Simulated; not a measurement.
Relaxation of CH2Cl2 (start shape: trigonal monopyramidal, Cl at the apex). Method: PBE-D3(BJ)/def2-TZVP, restricted.

Input:
```yaml
crystal:
  periodic: [false, false, false]
  atoms:
    - { symbol: C, position_ang: [-0.1495, 0.0, -0.3748] }
    - { symbol: Cl, position_ang: [-0.1495, 0.0, 1.499] }
    - { symbol: Cl, position_ang: [1.7243, 0.0, -0.3748] }
    - { symbol: H, position_ang: [-0.7127, 0.9755, -0.3748] }
    - { symbol: H, position_ang: [-0.7127, -0.9755, -0.3748] }
basis:
  gaussian: { orbitals: def2-TZVP }
hamiltonian:
  xc: pbe
  dispersion: d3bj
magnetization:
  spin_polarized: false
relax:
  f_tol: 0.004
  max_steps: 150
  escape_saddle: false
```

Output:

```
[...]
integrals: 0.04 GiB planned
780 factors; their error is unknown
mean field: 0.29 GiB planned
mean field evaluation 1: about -26099.6249 eV, gradient 3.7e1 eV
mean field evaluation 2: about -26090.4467 eV, gradient 6.6e1 eV
mean field evaluation 4: about -26102.8782 eV, gradient 2.5e0 eV
mean field evaluation 8: about -26102.8746 eV, gradient 2.8e-1 eV
mean field evaluation 16: about -26102.8747 eV, gradient 5.3e-5 eV
mean field -26102.87474368 eV, -959.2629536663 hartree, gradient 5.3e-5 eV, S^2 0.000000; 0 other end points of the search recorded, 0 dependent functions left out
the calculation of the forces begins
reference -26102.87477396 eV, -959.2629547790 hartree; 21, 21 occupied and 96, 96 virtual orbitals, 780 factors
relax step   1: F+E_penalty+E_count = -26102.97358235 eV  Δ(F+E_penalty+E_count) = +0.000e0 eV  max|allowed force component| = 3.938e0 eV/Å  Δτ_max = 0.0000 Å  (28 SCF iters, accepted)
these checks for a lower state are left out or cut short: starts, cluster_reference, orbital_swaps, neighbouring_geometries, increment
integrals: 0.04 GiB planned
780 factors; their error is unknown
mean field: 0.29 GiB planned
mean field -26104.04313547 eV, -959.3058912727 hartree, gradient 3.4e-6 eV, S^2 0.000000; 0 other end points of the search recorded, 0 dependent functions left out
the calculation of the forces begins
reference -26104.04316619 eV, -959.3058924016 hartree; 21, 21 occupied and 96, 96 virtual orbitals, 780 factors
relax step   2: F+E_penalty+E_count = -26104.13995534 eV  Δ(F+E_penalty+E_count) = -1.166e0 eV  max|allowed force component| = 1.701e0 eV/Å  Δτ_max = 0.1939 Å  (36 SCF iters, accepted)
these checks for a lower state are left out or cut short: starts, cluster_reference, orbital_swaps, neighbouring_geometries, increment
integrals: 0.04 GiB planned
780 factors; their error is unknown
mean field: 0.29 GiB planned
mean field evaluation 32: about -26104.3193 eV, gradient 2.4e-3 eV
mean field -26104.31929795 eV, -959.3160400565 hartree, gradient 2.5e-5 eV, S^2 0.000000; 0 other end points of the search recorded, 0 dependent functions left out
the calculation of the forces begins
reference -26104.31932871 eV, -959.3160411870 hartree; 21, 21 occupied and 96, 96 virtual orbitals, 780 factors
relax step   3: F+E_penalty+E_count = -26104.41592806 eV  Δ(F+E_penalty+E_count) = -2.760e-1 eV  max|allowed force component| = 8.103e-1 eV/Å  Δτ_max = 0.1173 Å  (37 SCF iters, accepted)
these checks for a lower state are left out or cut short: starts, cluster_reference, orbital_swaps, neighbouring_geometries, increment
integrals: 0.04 GiB planned
780 factors; their error is unknown
mean field: 0.29 GiB planned
mean field -26104.35827888 eV, -959.3174725795 hartree, gradient 2.4e-5 eV, S^2 0.000000; 0 other end points of the search recorded, 0 dependent functions left out
the calculation of the forces begins
reference -26104.35830936 eV, -959.3174736996 hartree; 21, 21 occupied and 96, 96 virtual orbitals, 780 factors
relax step   4: F+E_penalty+E_count = -26104.45592006 eV  Δ(F+E_penalty+E_count) = -3.999e-2 eV  max|allowed force component| = 8.632e-1 eV/Å  Δτ_max = 0.0406 Å  (29 SCF iters, accepted)
these checks for a lower state are left out or cut short: starts, cluster_reference, orbital_swaps, neighbouring_geometries, increment
integrals: 0.04 GiB planned
780 factors; their error is unknown
mean field: 0.29 GiB planned
mean field -26104.37620486 eV, -959.3181313468 hartree, gradient 2.3e-5 eV, S^2 0.000000; 0 other end points of the search recorded, 0 dependent functions left out
the calculation of the forces begins
reference -26104.37623540 eV, -959.3181324692 hartree; 21, 21 occupied and 96, 96 virtual orbitals, 780 factors
relax step   5: F+E_penalty+E_count = -26104.47362936 eV  Δ(F+E_penalty+E_count) = -1.771e-2 eV  max|allowed force component| = 1.219e-1 eV/Å  Δτ_max = 0.0201 Å  (31 SCF iters, accepted)
these checks for a lower state are left out or cut short: starts, cluster_reference, orbital_swaps, neighbouring_geometries, increment
integrals: 0.04 GiB planned
780 factors; their error is unknown
mean field: 0.29 GiB planned
mean field -26104.37673168 eV, -959.3181507071 hartree, gradient 2.3e-5 eV, S^2 0.000000; 0 other end points of the search recorded, 0 dependent functions left out
the calculation of the forces begins
reference -26104.37676223 eV, -959.3181518298 hartree; 21, 21 occupied and 96, 96 virtual orbitals, 780 factors
relax step   6: F+E_penalty+E_count = -26104.47418077 eV  Δ(F+E_penalty+E_count) = -5.514e-4 eV  max|allowed force component| = 1.025e-2 eV/Å  Δτ_max = 0.0043 Å  (32 SCF iters, accepted)
these checks for a lower state are left out or cut short: starts, cluster_reference, orbital_swaps, neighbouring_geometries, increment
integrals: 0.04 GiB planned
780 factors; their error is unknown
mean field: 0.29 GiB planned
mean field evaluation 64: about -26104.3768 eV, gradient 2.2e-3 eV
mean field -26104.37675297 eV, -959.3181514896 hartree, gradient 2.3e-5 eV, S^2 0.000000; 0 other end points of the search recorded, 0 dependent functions left out
the calculation of the forces begins
reference -26104.37678352 eV, -959.3181526123 hartree; 21, 21 occupied and 96, 96 virtual orbitals, 780 factors
relax step   7: F+E_penalty+E_count = -26104.47419341 eV  Δ(F+E_penalty+E_count) = -1.264e-5 eV  max|allowed force component| = 1.612e-4 eV/Å  Δτ_max = 0.0009 Å  (33 SCF iters, accepted)
integrals: 0.04 GiB planned
780 factors; their error is unknown
mean field: 0.29 GiB planned
mean field -26104.37675297 eV, -959.3181514896 hartree, gradient 2.3e-5 eV, S^2 0.000000; 1 other end points of the search recorded, 0 dependent functions left out
the calculation of the forces begins
reference -26104.37678352 eV, -959.3181526123 hartree; 21, 21 occupied and 96, 96 virtual orbitals, 780 factors
Total energy: -26104.47422396 eV, -959.3217334825 hartree
Atom 0 at    -0.113084     0.000000    -0.094334 Å, force     0.000047    -0.000000     0.000161 eV/Å
Atom 1 at    -0.311669    -0.000000     1.674671 Å, force     0.000090    -0.000000    -0.000053 eV/Å
Atom 2 at     1.591472    -0.000000    -0.607454 Å, force    -0.000010    -0.000000     0.000071 eV/Å
Atom 3 at    -0.583409     0.905356    -0.486541 Å, force    -0.000064    -0.000008    -0.000090 eV/Å
Atom 4 at    -0.583409    -0.905356    -0.486541 Å, force    -0.000064     0.000008    -0.000090 eV/Å
Dipole moment:    -0.255787    -0.000000    -0.213317 e Å
```

Vibrations at the relaxed geometry, end of the output:

```
integrals: 0.04 GiB planned
780 factors; their error is unknown
mean field: 0.29 GiB planned
mean field -26104.37673156 eV, -959.3181507028 hartree, gradient 2.3e-6 eV, S^2 0.000000; 0 other end points of the search recorded, 0 dependent functions left out
the calculation of the forces begins
reference -26104.37676205 eV, -959.3181518234 hartree; 21, 21 occupied and 96, 96 virtual orbitals, 780 factors
Total energy: -26104.47422442 eV, -959.3217334994 hartree
Atom 0 at    -0.113084     0.000000    -0.094334 Å, force     0.000170    -0.000000     0.000248 eV/Å
Atom 1 at    -0.311669     0.000000     1.674671 Å, force     0.000037     0.000000    -0.000065 eV/Å
Atom 2 at     1.591472     0.000000    -0.607454 Å, force    -0.000099    -0.000000     0.000027 eV/Å
Atom 3 at    -0.583409     0.905356    -0.486541 Å, force    -0.000054    -0.000004    -0.000105 eV/Å
Atom 4 at    -0.583409    -0.905356    -0.486541 Å, force    -0.000054     0.000004    -0.000105 eV/Å
Dipole moment:    -0.255789     0.000000    -0.213315 e Å
Vibrations: 271.68 694.29 707.77 871.03 1128.11 1234.68 1407.90 3040.90 3117.05 cm⁻¹, zero-point energy 0.773253 eV
```

Outcome: the intended bonds are there, in a shape that is tetrahedral; minimum. Bonds are judged by distance (1.2 times the sum of covalent radii, 1.32 for bridging hydrogen, 1.5 where pieces are held stiffly; atoms across a flat four-ring of two O, N, S or halogen bridges, and doubly bridged s-block atoms, are not joined).
